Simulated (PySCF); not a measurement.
Species: N-methylpropionamide, C4H9NO.
Bonds: C1–C2, C2–C3, C3–O4 (double), C3–N5, N5–C6. Hydrogens: H7, H8, H9 on C1; H10, H11 on C2; H12 on N5; H13, H14, H15 on C6.

Computed, not measured: PBE0-D3(BJ)/def2-SVP geometry optimisation, gas phase (PySCF 2.14.0).

(1) What internal coordinates does the optimisation give?

## Answers

(1) 
```json
{"bond": "C1–C2", "length (Å)": "1.515"}
{"bond": "C2–C3", "length (Å)": "1.521"}
{"bond": "C3=O4", "length (Å)": "1.216"}
{"bond": "C3–N5", "length (Å)": "1.360"}
{"bond": "N5–C6", "length (Å)": "1.440"}
{"bond": "C1–H7, C1–H8, C1–H9", "length (Å)": "1.099"}
{"bond": "C2–H10, C2–H11", "length (Å)": "1.104"}
{"bond": "N5–H12", "length (Å)": "1.010"}
{"bond": "C6–H13, C6–H14, C6–H15", "length (Å)": "1.100"}
```

Bonds in one row agree within 0.01 Å and their mean is given. A selection of angles:
```json
{"angle": "C2–C1–H7", "degrees": "110.6"}
{"angle": "H7–C1–H8", "degrees": "108.7"}
{"angle": "H7–C1–H9", "degrees": "106.9"}
{"angle": "C1–C2–C3", "degrees": "112.5"}
{"angle": "C1–C2–H10", "degrees": "110.8"}
{"angle": "C3–C2–H10", "degrees": "107.7"}
{"angle": "C3–C2–H11", "degrees": "108.8"}
{"angle": "H10–C2–H11", "degrees": "105.7"}
{"angle": "C2–C3–O4", "degrees": "123.0"}
{"angle": "C2–C3–N5", "degrees": "115.2"}
{"angle": "O4–C3–N5", "degrees": "121.8"}
{"angle": "C3–N5–C6", "degrees": "121.0"}
{"angle": "C3–N5–H12", "degrees": "119.4"}
{"angle": "C6–N5–H12", "degrees": "119.6"}
{"angle": "N5–C6–H13", "degrees": "111.0"}
{"angle": "N5–C6–H14", "degrees": "109.4"}
{"angle": "H13–C6–H14", "degrees": "108.9"}
{"angle": "H13–C6–H15", "degrees": "107.2"}
```

Torsions: C1–C2–C3–O4 -8° (synperiplanar); C2–C3–N5–C6 179° (antiperiplanar). The mirror-image conformer, all signs reversed, is as good.

Of the pairs four or more bonds apart, O4···H7 is among the closest relative to their van der Waals radii: 2.68 Å, 98 % of the sum of Bondi's values. The C–N distances run from 1.360 Å (C3–N5, drawn single) to 1.440 Å (N5–C6, drawn single), a spread of 0.080 Å. N5 (amide nitrogen) is planar (angles 121.0°, 119.6° and 119.4°, sum 360.0°, 0.00 Å off the plane of its three neighbours).

Point group: near Cs, missed by 0.30 Å at most; the miss may be what the optimiser left on a soft mode. PBE0-D3(BJ)/def2-SVP frequencies: not computed here. One conformer, not necessarily the lowest.

The PBE0-D3(BJ)/def2-SVP geometry optimisation behind this (15 atoms in its input) took 44 s of wall time on one thread of Intel Xeon Platinum 8488C, with a peak memory of 0.49 GiB. The host was shared with other jobs, which can slow a run.
